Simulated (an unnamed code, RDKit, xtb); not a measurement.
Pair of molecules: HF (SMILES F) (first 2 atoms) with HF (SMILES F); geometry from B3LYP-D3(BJ)/def2-TZVP.
(charge 0, multiplicity 1):
```xyz
4

F     -0.00194    -0.04565     0.24124
H     -0.53058    -0.70195    -0.14685
F     -0.14213    -0.33612     2.93755
H      0.00303    -0.11432     2.04420
```

Counterpoise-corrected where a basis set is named; no monomer relaxation. RDKit's UFF carries no charges.

Codes used: the unnamed code with Gaussian orbitals; RDKit for the force fields; xtb for the GFN methods. Each number belongs to the level named beside it.

Problem. One of these levels gives -5.06 kcal/mol for the interaction energy. Which?
A. UFF
B. GFN1-xTB
C. r2SCAN/def2-TZVPPD

Solution. C, r2SCAN/def2-TZVPPD. The others give 31.01 (UFF), -4.44 (GFN1-xTB)
